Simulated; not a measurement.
`CC(O)S` and `CC(O)C#N` differ in one atom or group.

PBE0-D4/def2-TZVP geometries, multiplicity 1. Each molecule was computed in one conformer, which needn't be the lowest.

```
                                                                                  property  `CC(O)S`
                                                     HOMO–LUMO gap (B3LYP/def2-TZVPP) / eV      7.03
                                                     LUMO energy (ωB97M-V/def2-TZVPP) / eV      2.20
ideal-gas entropy at 298 K and 1 bar (rigid rotor, harmonic PBE0-D4/def2-TZVP) / J/(mol·K)       309
                                                      HOMO–LUMO gap (PBE0/def2-TZVPP) / eV      7.58
                                        size of the dipole moment (ωB97M-V/def2-TZVPP) / D      2.61
                                            size of the dipole moment (PBE/def2-TZVPP) / D      2.55
```

(1) Give the same properties after the change, and the shifts. (Best estimate.)

Results:

(1) Computed: 
| property | `CC(O)C#N` | shift |
| --- | --- | --- |
| HOMO–LUMO gap (B3LYP/def2-TZVPP) / eV | 8.46 | 1.43 |
| LUMO energy (ωB97M-V/def2-TZVPP) / eV | 1.80 | -0.40 |
| ideal-gas entropy at 298 K and 1 bar (rigid rotor, harmonic PBE0-D4/def2-TZVP) / J/(mol·K) | 309 | 0 |
| HOMO–LUMO gap (PBE0/def2-TZVPP) / eV | 9.03 | 1.45 |
| size of the dipole moment (ωB97M-V/def2-TZVPP) / D | 3.06 | 0.45 |
| size of the dipole moment (PBE/def2-TZVPP) / D | 3.04 | 0.49 |

With PBE0 the HOMO falls by 1.96 eV and the LUMO falls by 0.51 eV, so the gap widens by about 1.45 eV. PBE moves the HOMO by -1.51 eV and ωB97M-V by -2.15 eV. Dipoles are sizes alone; their direction can turn.

B3LYP here is the variant with VWN-RPA as its local correlation; programs differ in this.

Positive LUMOs are unbound, so they and the gaps depend on the basis.

Wall-clock times of runs on species here (10 atoms): PBE0-D4/def2-TZVPP single point (2 runs), 2 to 3.4 s each; B97M-V/def2-TZVPP single point (2 runs), 4.7 to 13 s each; wB97M-V/def2-TZVPP single point (2 runs), 7 to 14 s each; PBE0-D4/def2-TZVP relaxation (2 runs), 15 to 33 s each; PBE0-D4/def2-TZVP vibrational analysis (2 runs), 84 s to 3 min each. They ran on 2 threads of Arm Neoverse V1 or Intel Xeon 6975P-C. The hosts were shared with other jobs. The program was a development build.
